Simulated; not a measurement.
**Which is lower?**

The two ends of one reaction step of CH₂OS₂, singlet (PBE0-D4/def2-TZVP).

A:

```json
{"atom": "H1", "x (Å)": "1.0951", "y (Å)": "0.4110", "z (Å)": "1.3263"}
{"atom": "S2", "x (Å)": "1.3920", "y (Å)": "0.8681", "z (Å)": "-1.1768"}
{"atom": "C3", "x (Å)": "0.2271", "y (Å)": "0.1540", "z (Å)": "-0.2936"}
{"atom": "S4", "x (Å)": "-1.2055", "y (Å)": "-0.5061", "z (Å)": "-1.0145"}
{"atom": "O5", "x (Å)": "0.2621", "y (Å)": "0.0119", "z (Å)": "1.0303"}
{"atom": "H6", "x (Å)": "-1.7707", "y (Å)": "-0.9389", "z (Å)": "0.1283"}
```

B:

```csv
atom,x (Å),y (Å),z (Å)
H1,2.0078,0.9874,0.4922
S2,1.3614,0.7908,-0.6684
C3,-0.0098,-0.0198,0.1225
S4,-1.2220,-0.5061,-1.0844
O5,-0.1032,-0.2104,1.2969
H6,-2.0342,-1.0418,-0.1588
```

Basis: def2-TZVPP; cores frozen in the correlated methods. B3LYP uses VWN-RPA correlation.

Problem. Which structure is lower at CCSD(T), and by how much? (To be estimated.)

Solution. Computed: B, by 0.191 eV (electronic energy, against the other). By their contacts, A is CH₂OS₂ ([OH][C]([S])[SH]) and B is CH₂OS₂ ([O][C]([SH])[SH]).

All methods give the same order:

| method | E(B) − E(A) (eV) |
| --- | --- |
| SPW92 | -0.107 |
| PBE-D4 | -0.226 |
| BLYP-D4 | -0.268 |
| r2SCAN-D4 | -0.217 |
| B97M-V | -0.203 |
| PBE0-D4 | -0.179 |
| B3LYP-D4 | -0.221 |
| r2SCAN0-D4 | -0.170 |
| BHLYP-D4 | -0.182 |
| CAM-B3LYP-D4 | -0.205 |
| wB97X-V | -0.229 |
| wB97M-V | -0.173 |
| B2PLYP | -0.202 |
| PBE-QIDH | -0.153 |
| RPA on PBE | -0.223 |
| HF | -0.226 |
| MP2 | -0.155 |
| CCSD | -0.197 |
| CCSD(T) | -0.191 |

No T1 diagnostic of these runs exceeds 0.017.

Labels in which every atom is bracketed show which atoms are joined, not bond orders.

For scale, one of the runs: CCSD(T)/def2-TZVPP, 174 basis functions, launched by `dft run in.yaml --threads 2 --pin off --events-out ev --progress --plain --max-ram 4352MiB`. The run took 39 s on 2 CPU threads of an Arm Neoverse V1 (shared host), with 1.5 GiB of host memory at its peak.
